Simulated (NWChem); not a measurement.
Isomers of C$_{3}$H$_{9}$N, each optimised at PBE0/def2-SVP with NWChem, gas phase unless a solvent is named. Flexible species stand in one conformer each, which need not be the lowest.  Relative energies count from the lowest isomer at each level and are electronic, without zero-point energy, on those geometries.

A: CCNC
B: CC(C)N
C: CN(C)C
D: CCCN

| quantity | A | B | C | D |
|---|---|---|---|---|
| relative energy, BLYP/def2-TZVP (kcal/mol) | 6.9 | 0.0 | 12.3 | 2.3 |
| relative energy, LDA (Slater exchange, VWN5)/def2-TZVP (kcal/mol) | 8.4 | 0.0 | 12.6 | 3.6 |
| SMD solvation free energy in toluene, PBE0/def2-SVP (kcal/mol) | -3.1 | -3.1 | -2.7 | -3.3 |
